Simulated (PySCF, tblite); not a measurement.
# C₂H₅N: changes of charge, part 2 of 3

tblite 0.8.0 and PySCF 2.14.0. Atoms count from 0. The steps go on from the part before.

## Step 13: Single point (C₂H₅N+ (doublet), CC=[NH+]): wB97X-D3(BJ)/ma-def2-TZVP

Geometry: PBE0-D3(BJ)/def2-SVP.

What the job is given:

```
{"job": {"kind": "sp", "xc": "wB97X", "basis": "ma-def2-TZVP", "d3": "d3bj", "grid": 2}, "charge": 1, "multiplicity": 2}
C      0.896786    -0.172853     0.055831
C     -0.433592     0.493499    -0.067950
N     -1.533234    -0.079406    -0.097982
H      1.386165     0.245118     0.952162
H      1.495429     0.133450    -0.818994
H      0.824920    -1.264366     0.120172
H     -0.463963     1.602577    -0.140988
H     -2.123813    -0.915741    -0.079917
```

What it wrote:

```text
final grid: 60272 points
cycle   1  E = -133.6586740911  dE = -2.122e-02  |g| = 3.749e-01  |ddm| = 6.047e-01
cycle   2  E = -133.6484644028  dE =  1.021e-02  |g| = 3.961e-01  |ddm| = 3.440e-01
cycle   3  E = -133.7127254726  dE = -6.426e-02  |g| = 3.806e-02  |ddm| = 2.013e-01
cycle   4  E = -133.7136150029  dE = -8.895e-04  |g| = 1.127e-02  |ddm| = 2.968e-02
cycle   5  E = -133.7138833067  dE = -2.683e-04  |g| = 4.763e-03  |ddm| = 1.932e-02
cycle   6  E = -133.7139598327  dE = -7.653e-05  |g| = 1.758e-03  |ddm| = 1.166e-02
cycle   7  E = -133.7139697932  dE = -9.960e-06  |g| = 8.299e-04  |ddm| = 4.131e-03
cycle   8  E = -133.7139716610  dE = -1.868e-06  |g| = 4.654e-04  |ddm| = 1.566e-03
cycle   9  E = -133.7139723422  dE = -6.812e-07  |g| = 2.223e-04  |ddm| = 9.518e-04
cycle  10  E = -133.7139725590  dE = -2.168e-07  |g| = 6.430e-05  |ddm| = 7.417e-04
cycle  11  E = -133.7139725708  dE = -1.178e-08  |g| = 2.037e-05  |ddm| = 1.705e-04
cycle  12  E = -133.7139725715  dE = -7.245e-10  |g| = 1.198e-05  |ddm| = 4.330e-05
converged SCF energy = -133.7139725715
```

It took 6.6 s on 1 thread of Arm Neoverse V2, shared host; peak memory 0.55 GiB.

## Step 14: Single point (C₂H₅N): wB97X-D3(BJ)/ma-def2-TZVP in acetonitrile

Geometry: PBE0-D3(BJ)/def2-SVP.

What the job is given:

```
{"job": {"kind": "sp", "xc": "wB97X", "basis": "ma-def2-TZVP", "d3": "d3bj", "grid": 2, "solvent": "acetonitrile"}, "charge": 0, "multiplicity": 1}
C      0.806213    -0.153048     0.050665
C     -0.523544     0.524463    -0.066697
N     -1.673407    -0.005894    -0.105206
H      1.339450     0.200790     0.948374
H      1.443638     0.100123    -0.812488
H      0.702754    -1.247321     0.107077
H     -0.483046     1.628010    -0.126394
H     -1.590128    -1.028622    -0.042535
```

What it wrote:

```text
final grid: 60272 points
cycle   1  E = -134.0726218305  dE = -1.233e-03  |g| = 3.087e-02  |ddm| = 2.675e-01
cycle   2  E = -134.0727400930  dE = -1.183e-04  |g| = 3.035e-02  |ddm| = 7.273e-02
cycle   3  E = -134.0729320501  dE = -1.920e-04  |g| = 4.801e-03  |ddm| = 2.276e-02
cycle   4  E = -134.0729503966  dE = -1.835e-05  |g| = 1.123e-03  |ddm| = 2.439e-02
cycle   5  E = -134.0729513872  dE = -9.906e-07  |g| = 4.238e-04  |ddm| = 3.986e-03
cycle   6  E = -134.0729514760  dE = -8.879e-08  |g| = 1.085e-04  |ddm| = 9.873e-04
cycle   7  E = -134.0729514847  dE = -8.671e-09  |g| = 2.055e-05  |ddm| = 4.858e-04
converged SCF energy = -134.0729514847
```

Wall time 2.2 s (1 thread of Arm Neoverse V2, shared host); peak memory 0.55 GiB.

## Step 15: Single point (C2H5N+ (doublet), CC=[NH+]): wB97X-D3(BJ)/ma-def2-TZVP in acetonitrile

Geometry: PBE0-D3(BJ)/def2-SVP.

What the job is given:

```
{"job": {"kind": "sp", "xc": "wB97X", "basis": "ma-def2-TZVP", "d3": "d3bj", "grid": 2, "solvent": "acetonitrile"}, "charge": 1, "multiplicity": 2}
C      0.896786    -0.172853     0.055831
C     -0.433592     0.493499    -0.067950
N     -1.533234    -0.079406    -0.097982
H      1.386165     0.245118     0.952162
H      1.495429     0.133450    -0.818994
H      0.824920    -1.264366     0.120172
H     -0.463963     1.602577    -0.140988
H     -2.123813    -0.915741    -0.079917
```

What it wrote:

```text
final grid: 60272 points
cycle   1  E = -133.8184995757  dE = -6.038e-04  |g| = 7.373e-03  |ddm| = 8.766e-02
cycle   2  E = -133.8185527783  dE = -5.320e-05  |g| = 3.360e-03  |ddm| = 2.558e-02
cycle   3  E = -133.8185609907  dE = -8.212e-06  |g| = 2.121e-03  |ddm| = 6.317e-03
cycle   4  E = -133.8185641538  dE = -3.163e-06  |g| = 5.563e-04  |ddm| = 4.154e-03
cycle   5  E = -133.8185645333  dE = -3.795e-07  |g| = 2.159e-04  |ddm| = 1.106e-03
cycle   6  E = -133.8185646005  dE = -6.722e-08  |g| = 7.835e-05  |ddm| = 3.054e-04
cycle   7  E = -133.8185646153  dE = -1.472e-08  |g| = 2.696e-05  |ddm| = 1.987e-04
cycle   8  E = -133.8185646172  dE = -1.904e-09  |g| = 1.597e-05  |ddm| = 5.317e-05
converged SCF energy = -133.8185646172
```

It took 4 s on 1 thread of Arm Neoverse V2, shared host; peak memory 0.56 GiB.

## Step 16: Changes of charge: wB97X-D3(BJ)/ma-def2-TZVP

This step combines the energies above: geometries from PBE0-D3(BJ)/def2-SVP, zero-point and thermal terms from PBE0-D3(BJ)/def2-SVP.

What the job is given:

```
{"job": {"kind": "rx", "dirs": [1], "geom": {"xc": "PBE0", "basis": "def2-SVP", "d3": "d3bj", "grid": 1}, "hess": 1, "level": {"xc": "wB97X", "basis": "ma-def2-TZVP", "d3": "d3bj", "solvents": ["acetonitrile"]}}, "charge": 0, "multiplicity": 1}
C      0.806213    -0.153048     0.050665
C     -0.523544     0.524463    -0.066697
N     -1.673407    -0.005894    -0.105206
H      1.339450     0.200790     0.948374
H      1.443638     0.100123    -0.812488
H      0.702754    -1.247321     0.107077
H     -0.483046     1.628010    -0.126394
H     -1.590128    -1.028622    -0.042535
```

Output (the driver's rows laid out field by field):

```text
ionisation and electron attachment, wB97X-D3(BJ)/ma-def2-TZVP // PBE0-D3(BJ)/def2-SVP

row 1
  change                  oxidation
  charge                  1
  multiplicity            2
  vertical_ev             10.2637
  vertical_s2             0.76
  formula                 C2H5N
  smiles                  CC=[NH+]
  kept                    yes
  pieces                  1
  point_group             Cs
  adiabatic_electronic_ev 9.5203
  adiabatic_ev            9.4314
  free_energy_ev          9.4087
  s2                      0.758
  bonds_moved             1 2 1.267 1.24; 1 6 1.106 1.112
  spin_on                 2 N 0.938; 0 C 0.104; 1 C -0.095
  charge_moved            2 N 0.407; 7 H 0.149; 6 H 0.12; 1 C 0.113
  vertical_back_ev        8.6405
  relaxation_parent_ev    0.8799
  relaxation_ion_ev       0.7434
  reorganisation_ev       1.6233
  solution                solvent acetonitrile, absolute_potential_v 6.8106, solvation_parent_kj -23.93, solvation_ion_kj -274.61
```

Wall time 1.8 min (1 thread of Arm Neoverse V2, shared host); peak memory 0.56 GiB.

Energy taken up on oxidation, or given off on reduction (eV; adiabatic with zero-point energy):

| change | product | vertical | adiabatic | free energy | reorganisation | ⟨S²⟩ |
| --- | --- | --- | --- | --- | --- | --- |
| oxidation (multiplicity 2) | CC=[NH+] | 10.26 | 9.43 | 9.41 | 1.62 | 0.76 |

On oxidation to multiplicity 2 charge changes most on N2 (+0.41 e), H7 (+0.15 e), H6 (+0.12 e); the spin sits on N2 (0.94), C0 (0.10), C1 (-0.10); the bond C1–N2 goes from 1.267 to 1.240 Å; the absolute potential is 6.81 V in acetonitrile.

## Step 17: Single point (C2H5N): wB97X-D3(BJ)/def2-TZVPD

Geometry: PBE0-D3(BJ)/def2-SVP.

What the job is given:

```
{"job": {"kind": "sp", "xc": "wB97X", "basis": "def2-TZVPD", "d3": "d3bj", "grid": 2}, "charge": 0, "multiplicity": 1}
C      0.806213    -0.153048     0.050665
C     -0.523544     0.524463    -0.066697
N     -1.673407    -0.005894    -0.105206
H      1.339450     0.200790     0.948374
H      1.443638     0.100123    -0.812488
H      0.702754    -1.247321     0.107077
H     -0.483046     1.628010    -0.126394
H     -1.590128    -1.028622    -0.042535
```

What it wrote:

```text
coarse grid: 6336 points
cycle   1  E = -134.0356508219  dE =  2.271e-01  |g| = 3.859e-01  |ddm| = 2.096e+00
cycle   2  E = -134.0348021038  dE =  8.487e-04  |g| = 4.520e-01  |ddm| = 8.392e-01
cycle   3  E = -134.0746152668  dE = -3.981e-02  |g| = 3.146e-02  |ddm| = 2.888e-01
cycle   4  E = -134.0749534283  dE = -3.382e-04  |g| = 1.452e-02  |ddm| = 5.579e-02
cycle   5  E = -134.0750217497  dE = -6.832e-05  |g| = 4.468e-03  |ddm| = 3.095e-02
cycle   6  E = -134.0750295168  dE = -7.767e-06  |g| = 1.271e-03  |ddm| = 7.371e-03
final grid: 60272 points
cycle   7  E = -134.0642936352  dE = -2.639e-05  |g| = 2.235e-03  |ddm| = 8.181e-02
cycle   8  E = -134.0642945049  dE = -8.698e-07  |g| = 1.338e-03  |ddm| = 8.127e-03
cycle   9  E = -134.0642949067  dE = -4.018e-07  |g| = 2.085e-04  |ddm| = 1.853e-03
cycle  10  E = -134.0642949187  dE = -1.204e-08  |g| = 1.554e-04  |ddm| = 7.055e-04
cycle  11  E = -134.0642949238  dE = -5.027e-09  |g| = 1.953e-05  |ddm| = 1.718e-04
converged SCF energy = -134.0642949238
```

Run time: 2.7 s. Hardware: 1 thread of Arm Neoverse V2, shared host; peak memory 0.56 GiB.

## Step 18: Single point (C2H5N+ (doublet)): wB97X-D3(BJ)/def2-TZVPD

Geometry: PBE0-D3(BJ)/def2-SVP, that of another charge or spin state.

Settings changed since step 17:

```diff
@@ -1,2 +1,2 @@
-{"job": {"kind": "sp", "xc": "wB97X", "basis": "def2-TZVPD", "d3": "d3bj", "grid": 2}, "charge": 0, "multiplicity": 1}
+{"job": {"kind": "sp", "xc": "wB97X", "basis": "def2-TZVPD", "d3": "d3bj", "grid": 2}, "charge": 1, "multiplicity": 2}
 C      0.806213    -0.153048     0.050665
```

What it wrote:

```text
final grid: 60272 points
cycle   1  E = -133.6254178694  dE = -1.229e-02  |g| = 3.923e-01  |ddm| = 6.774e-01
cycle   2  E = -133.5967632201  dE =  2.865e-02  |g| = 4.601e-01  |ddm| = 4.050e-01
cycle   3  E = -133.6853571609  dE = -8.859e-02  |g| = 4.205e-02  |ddm| = 2.397e-01
cycle   4  E = -133.6865057973  dE = -1.149e-03  |g| = 1.298e-02  |ddm| = 4.139e-02
cycle   5  E = -133.6869098242  dE = -4.040e-04  |g| = 6.613e-03  |ddm| = 2.791e-02
cycle   6  E = -133.6870978317  dE = -1.880e-04  |g| = 2.584e-03  |ddm| = 2.262e-02
cycle   7  E = -133.6871287129  dE = -3.088e-05  |g| = 9.539e-04  |ddm| = 1.035e-02
cycle   8  E = -133.6871314889  dE = -2.776e-06  |g| = 5.009e-04  |ddm| = 2.623e-03
cycle   9  E = -133.6871321554  dE = -6.665e-07  |g| = 2.636e-04  |ddm| = 9.713e-04
cycle  10  E = -133.6871324323  dE = -2.769e-07  |g| = 1.071e-04  |ddm| = 8.591e-04
cycle  11  E = -133.6871324670  dE = -3.469e-08  |g| = 4.457e-05  |ddm| = 2.807e-04
cycle  12  E = -133.6871324735  dE = -6.450e-09  |g| = 2.610e-05  |ddm| = 1.198e-04
converged SCF energy = -133.6871324735
```

Run time: 6.7 s. Hardware: 1 thread of Arm Neoverse V2, shared host; peak memory 0.59 GiB.

## Step 19: Single point (C2H5N): wB97X-D3(BJ)/def2-TZVPD

Geometry: PBE0-D3(BJ)/def2-SVP, that of another charge or spin state.

What the job is given:

```
{"job": {"kind": "sp", "xc": "wB97X", "basis": "def2-TZVPD", "d3": "d3bj", "grid": 2}, "charge": 0, "multiplicity": 1}
C      0.896786    -0.172853     0.055831
C     -0.433592     0.493499    -0.067950
N     -1.533234    -0.079406    -0.097982
H      1.386165     0.245118     0.952162
H      1.495429     0.133450    -0.818994
H      0.824920    -1.264366     0.120172
H     -0.463963     1.602577    -0.140988
H     -2.123813    -0.915741    -0.079917
```

What it wrote:

```text
coarse grid: 6336 points
cycle   1  E = -134.0026454711  dE =  2.898e-01  |g| = 4.021e-01  |ddm| = 2.464e+00
cycle   2  E = -134.0017261560  dE =  9.193e-04  |g| = 4.585e-01  |ddm| = 1.819e+00
cycle   3  E = -134.0421730612  dE = -4.045e-02  |g| = 3.259e-02  |ddm| = 6.396e-01
cycle   4  E = -134.0425261397  dE = -3.531e-04  |g| = 1.659e-02  |ddm| = 6.935e-02
cycle   5  E = -134.0426080599  dE = -8.192e-05  |g| = 4.315e-03  |ddm| = 5.500e-02
cycle   6  E = -134.0426165884  dE = -8.528e-06  |g| = 1.182e-03  |ddm| = 1.539e-02
final grid: 60272 points
cycle   7  E = -134.0318831731  dE = -2.585e-05  |g| = 2.087e-03  |ddm| = 7.528e-02
cycle   8  E = -134.0318839907  dE = -8.175e-07  |g| = 1.322e-03  |ddm| = 8.456e-03
cycle   9  E = -134.0318843870  dE = -3.964e-07  |g| = 2.806e-04  |ddm| = 1.686e-03
cycle  10  E = -134.0318844089  dE = -2.185e-08  |g| = 1.957e-04  |ddm| = 8.404e-04
cycle  11  E = -134.0318844177  dE = -8.832e-09  |g| = 2.588e-05  |ddm| = 5.736e-04
converged SCF energy = -134.0318844177
```

It took 2.6 s on 1 thread of Arm Neoverse V2, shared host; peak memory 0.56 GiB.

## Step 20: Single point (C2H5N+ (doublet), CC=[NH+]): wB97X-D3(BJ)/def2-TZVPD

Geometry: PBE0-D3(BJ)/def2-SVP.

Settings changed since step 19:

```diff
@@ -1,2 +1,2 @@
-{"job": {"kind": "sp", "xc": "wB97X", "basis": "def2-TZVPD", "d3": "d3bj", "grid": 2}, "charge": 0, "multiplicity": 1}
+{"job": {"kind": "sp", "xc": "wB97X", "basis": "def2-TZVPD", "d3": "d3bj", "grid": 2}, "charge": 1, "multiplicity": 2}
 C      0.896786    -0.172853     0.055831
```

What it wrote:

```text
final grid: 60272 points
cycle   1  E = -133.6590230020  dE = -2.116e-02  |g| = 3.750e-01  |ddm| = 1.048e+00
cycle   2  E = -133.6487874178  dE =  1.024e-02  |g| = 3.962e-01  |ddm| = 3.977e-01
cycle   3  E = -133.7130600204  dE = -6.427e-02  |g| = 3.809e-02  |ddm| = 2.286e-01
cycle   4  E = -133.7139518344  dE = -8.918e-04  |g| = 1.130e-02  |ddm| = 4.154e-02
cycle   5  E = -133.7142218625  dE = -2.700e-04  |g| = 4.776e-03  |ddm| = 2.636e-02
cycle   6  E = -133.7142987535  dE = -7.689e-05  |g| = 1.764e-03  |ddm| = 1.501e-02
cycle   7  E = -133.7143087313  dE = -9.978e-06  |g| = 8.343e-04  |ddm| = 4.769e-03
cycle   8  E = -133.7143106108  dE = -1.879e-06  |g| = 4.663e-04  |ddm| = 1.913e-03
cycle   9  E = -133.7143112970  dE = -6.861e-07  |g| = 2.233e-04  |ddm| = 1.055e-03
cycle  10  E = -133.7143115161  dE = -2.192e-07  |g| = 6.483e-05  |ddm| = 8.017e-04
cycle  11  E = -133.7143115282  dE = -1.201e-08  |g| = 2.057e-05  |ddm| = 2.100e-04
cycle  12  E = -133.7143115289  dE = -7.467e-10  |g| = 1.196e-05  |ddm| = 5.511e-05
converged SCF energy = -133.7143115289
```

Wall time 6.6 s (1 thread of Arm Neoverse V2, shared host); peak memory 0.59 GiB.

## Step 21: Single point (C₂H₅N): wB97X-D3(BJ)/def2-TZVPD in acetonitrile

Geometry: PBE0-D3(BJ)/def2-SVP.

What the job is given:

```
{"job": {"kind": "sp", "xc": "wB97X", "basis": "def2-TZVPD", "d3": "d3bj", "grid": 2, "solvent": "acetonitrile"}, "charge": 0, "multiplicity": 1}
C      0.806213    -0.153048     0.050665
C     -0.523544     0.524463    -0.066697
N     -1.673407    -0.005894    -0.105206
H      1.339450     0.200790     0.948374
H      1.443638     0.100123    -0.812488
H      0.702754    -1.247321     0.107077
H     -0.483046     1.628010    -0.126394
H     -1.590128    -1.028622    -0.042535
```

What it wrote:

```text
final grid: 60272 points
cycle   1  E = -134.0728015363  dE = -1.234e-03  |g| = 3.083e-02  |ddm| = 2.691e-01
cycle   2  E = -134.0729226234  dE = -1.211e-04  |g| = 3.021e-02  |ddm| = 1.044e-01
cycle   3  E = -134.0731124701  dE = -1.898e-04  |g| = 4.829e-03  |ddm| = 2.028e-02
cycle   4  E = -134.0731308644  dE = -1.839e-05  |g| = 1.160e-03  |ddm| = 2.950e-02
cycle   5  E = -134.0731318431  dE = -9.787e-07  |g| = 4.205e-04  |ddm| = 7.692e-03
cycle   6  E = -134.0731319325  dE = -8.942e-08  |g| = 1.063e-04  |ddm| = 2.498e-03
cycle   7  E = -134.0731319410  dE = -8.506e-09  |g| = 2.134e-05  |ddm| = 1.143e-03
converged SCF energy = -134.0731319410
```

It took 2.8 s on 1 thread of Arm Neoverse V2, shared host; peak memory 0.59 GiB.

## Step 22: Single point (C2H5N+ (doublet), CC=[NH+]): wB97X-D3(BJ)/def2-TZVPD in acetonitrile

Geometry: PBE0-D3(BJ)/def2-SVP.

What the job is given:

```
{"job": {"kind": "sp", "xc": "wB97X", "basis": "def2-TZVPD", "d3": "d3bj", "grid": 2, "solvent": "acetonitrile"}, "charge": 1, "multiplicity": 2}
C      0.896786    -0.172853     0.055831
C     -0.433592     0.493499    -0.067950
N     -1.533234    -0.079406    -0.097982
H      1.386165     0.245118     0.952162
H      1.495429     0.133450    -0.818994
H      0.824920    -1.264366     0.120172
H     -0.463963     1.602577    -0.140988
H     -2.123813    -0.915741    -0.079917
```

What it wrote:

```text
final grid: 60272 points
cycle   1  E = -133.8186951914  dE = -6.241e-04  |g| = 7.508e-03  |ddm| = 1.313e-01
cycle   2  E = -133.8187517037  dE = -5.651e-05  |g| = 3.415e-03  |ddm| = 3.154e-02
cycle   3  E = -133.8187602742  dE = -8.571e-06  |g| = 2.217e-03  |ddm| = 7.758e-03
cycle   4  E = -133.8187636500  dE = -3.376e-06  |g| = 5.442e-04  |ddm| = 3.834e-03
cycle   5  E = -133.8187640125  dE = -3.624e-07  |g| = 2.156e-04  |ddm| = 9.395e-04
cycle   6  E = -133.8187640795  dE = -6.709e-08  |g| = 7.934e-05  |ddm| = 5.361e-04
cycle   7  E = -133.8187640945  dE = -1.500e-08  |g| = 2.767e-05  |ddm| = 3.165e-04
cycle   8  E = -133.8187640966  dE = -2.011e-09  |g| = 1.638e-05  |ddm| = 6.244e-05
converged SCF energy = -133.8187640966
```

Wall time 5.1 s (1 thread of Arm Neoverse V2, shared host); peak memory 0.59 GiB.

## Step 23: Changes of charge: wB97X-D3(BJ)/def2-TZVPD

This step combines the energies above: geometries from PBE0-D3(BJ)/def2-SVP, zero-point and thermal terms from PBE0-D3(BJ)/def2-SVP.

What the job is given:

```
{"job": {"kind": "rx", "dirs": [1], "geom": {"xc": "PBE0", "basis": "def2-SVP", "d3": "d3bj", "grid": 1}, "hess": 1, "level": {"xc": "wB97X", "basis": "def2-TZVPD", "d3": "d3bj", "solvents": ["acetonitrile"]}}, "charge": 0, "multiplicity": 1}
C      0.806213    -0.153048     0.050665
C     -0.523544     0.524463    -0.066697
N     -1.673407    -0.005894    -0.105206
H      1.339450     0.200790     0.948374
H      1.443638     0.100123    -0.812488
H      0.702754    -1.247321     0.107077
H     -0.483046     1.628010    -0.126394
H     -1.590128    -1.028622    -0.042535
```

Output (the driver's rows laid out field by field):

```text
ionisation and electron attachment, wB97X-D3(BJ)/def2-TZVPD // PBE0-D3(BJ)/def2-SVP

row 1
  change                  oxidation
  charge                  1
  multiplicity            2
  vertical_ev             10.2631
  vertical_s2             0.76
  formula                 C2H5N
  smiles                  CC=[NH+]
  kept                    yes
  pieces                  1
  point_group             Cs
  adiabatic_electronic_ev 9.5235
  adiabatic_ev            9.4346
  free_energy_ev          9.4119
  s2                      0.758
  bonds_moved             1 2 1.267 1.24; 1 6 1.106 1.112
  spin_on                 2 N 0.938; 0 C 0.104; 1 C -0.094
  charge_moved            2 N 0.408; 7 H 0.148; 6 H 0.12; 1 C 0.112
  vertical_back_ev        8.6416
  relaxation_parent_ev    0.8819
  relaxation_ion_ev       0.7396
  reorganisation_ev       1.6215
  solution                solvent acetonitrile, absolute_potential_v 6.8101, solvation_parent_kj -23.2, solvation_ion_kj -274.24
```

It took 27 s on 1 thread of Arm Neoverse V2, shared host; peak memory 0.59 GiB.

Energy taken up on oxidation, or given off on reduction (eV; adiabatic with zero-point energy):

| change | product | vertical | adiabatic | free energy | reorganisation | ⟨S²⟩ |
| --- | --- | --- | --- | --- | --- | --- |
| oxidation (multiplicity 2) | CC=[NH+] | 10.26 | 9.43 | 9.41 | 1.62 | 0.76 |

On oxidation to multiplicity 2 charge changes most on N2 (+0.41 e), H7 (+0.15 e), H6 (+0.12 e); the spin sits on N2 (0.94), C0 (0.10), C1 (-0.09); the bond C1–N2 goes from 1.267 to 1.240 Å; the absolute potential is 6.81 V in acetonitrile.

## Step 24: Single point (C₂H₅N): CAM-B3LYP-D3(BJ)/pcseg-2

Geometry: PBE0-D3(BJ)/def2-SVP.

What the job is given:

```
{"job": {"kind": "sp", "xc": "CAM-B3LYP", "basis": "pcseg-2", "d3": "d3bj", "grid": 2}, "charge": 0, "multiplicity": 1}
C      0.806213    -0.153048     0.050665
C     -0.523544     0.524463    -0.066697
N     -1.673407    -0.005894    -0.105206
H      1.339450     0.200790     0.948374
H      1.443638     0.100123    -0.812488
H      0.702754    -1.247321     0.107077
H     -0.483046     1.628010    -0.126394
H     -1.590128    -1.028622    -0.042535
```

What it wrote:

```text
coarse grid: 6336 points
cycle   1  E = -133.8913827228  dE =  1.929e-01  |g| = 3.910e-01  |ddm| = 1.918e+00
cycle   2  E = -133.8710114575  dE =  2.037e-02  |g| = 5.341e-01  |ddm| = 7.496e-01
cycle   3  E = -133.9294032715  dE = -5.839e-02  |g| = 5.017e-02  |ddm| = 3.960e-01
cycle   4  E = -133.9299360066  dE = -5.327e-04  |g| = 2.327e-02  |ddm| = 4.546e-02
cycle   5  E = -133.9300685957  dE = -1.326e-04  |g| = 4.069e-03  |ddm| = 2.437e-02
cycle   6  E = -133.9300734823  dE = -4.887e-06  |g| = 9.674e-04  |ddm| = 5.959e-03
final grid: 60272 points
cycle   7  E = -133.9370870385  dE = -3.042e-05  |g| = 2.920e-03  |ddm| = 1.738e-02
cycle   8  E = -133.9370876983  dE = -6.597e-07  |g| = 2.398e-03  |ddm| = 4.033e-03
cycle   9  E = -133.9370890404  dE = -1.342e-06  |g| = 1.386e-04  |ddm| = 1.725e-03
cycle  10  E = -133.9370890415  dE = -1.123e-09  |g| = 1.357e-04  |ddm| = 2.353e-04
cycle  11  E = -133.9370890453  dE = -3.824e-09  |g| = 1.616e-05  |ddm| = 8.167e-05
converged SCF energy = -133.9370890453
```

It took 2.8 s on 1 thread of Arm Neoverse V2, shared host; peak memory 0.58 GiB.

## Step 25: Single point (C2H5N+ (doublet)): CAM-B3LYP-D3(BJ)/pcseg-2

Geometry: PBE0-D3(BJ)/def2-SVP, that of another charge or spin state.

Settings changed since step 24:

```diff
@@ -1,2 +1,2 @@
-{"job": {"kind": "sp", "xc": "CAM-B3LYP", "basis": "pcseg-2", "d3": "d3bj", "grid": 2}, "charge": 0, "multiplicity": 1}
+{"job": {"kind": "sp", "xc": "CAM-B3LYP", "basis": "pcseg-2", "d3": "d3bj", "grid": 2}, "charge": 1, "multiplicity": 2}
 C      0.806213    -0.153048     0.050665
```

What it wrote:

```text
final grid: 60272 points
cycle   1  E = -133.4570326708  dE =  2.973e-02  |g| = 5.033e-01  |ddm| = 5.396e-01
cycle   2  E = -133.3192750712  dE =  1.378e-01  |g| = 7.272e-01  |ddm| = 6.261e-01
cycle   3  E = -133.5588290479  dE = -2.396e-01  |g| = 7.314e-02  |ddm| = 4.180e-01
cycle   4  E = -133.5617378709  dE = -2.909e-03  |g| = 2.052e-02  |ddm| = 5.877e-02
cycle   5  E = -133.5622425262  dE = -5.047e-04  |g| = 8.101e-03  |ddm| = 2.314e-02
cycle   6  E = -133.5624219423  dE = -1.794e-04  |g| = 3.520e-03  |ddm| = 1.748e-02
cycle   7  E = -133.5624672030  dE = -4.526e-05  |g| = 1.248e-03  |ddm| = 1.146e-02
cycle   8  E = -133.5624715690  dE = -4.366e-06  |g| = 7.113e-04  |ddm| = 3.097e-03
cycle   9  E = -133.5624726509  dE = -1.082e-06  |g| = 3.277e-04  |ddm| = 1.240e-03
cycle  10  E = -133.5624730249  dE = -3.739e-07  |g| = 1.414e-04  |ddm| = 8.885e-04
cycle  11  E = -133.5624730956  dE = -7.077e-08  |g| = 5.971e-05  |ddm| = 4.167e-04
cycle  12  E = -133.5624731038  dE = -8.137e-09  |g| = 4.400e-05  |ddm| = 1.449e-04
converged SCF energy = -133.5624731038
```

Run time: 7 s. Hardware: 1 thread of Arm Neoverse V2, shared host; peak memory 0.6 GiB.

(Part 2 of 3 ends here.)
